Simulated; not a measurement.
```xyz
9

C    -0.863    0.094   -0.968
C     0.459   -0.062   -0.320
F     1.472   -0.395   -1.155
C     0.716    0.070    0.958
N     0.950    0.340    2.129
H    -1.617    0.365   -0.229
H    -1.170   -0.837   -1.455
H    -0.824    0.880   -1.728
H     0.878   -0.454    2.767
```

The species carries charge 0 and has multiplicity 1.

**Question.** List the CAM-B3LYP/def2-TZVPP orbital energies in eV (the Gaussian-basis code of the program). (Estimate.)

**Answer.** The program gave: Occupied: -673.87, -392.41, -281.27, -280.70, -279.27, -35.50, -27.94, -23.95, -21.18, -17.74, -16.83, -15.34, -15.08, -13.30, -13.19, -12.56, -12.31, -11.59, -7.83. Lowest empty: 0.33, 1.75, 2.09, 2.65, 3.79, 4.22, 4.51, 5.42.
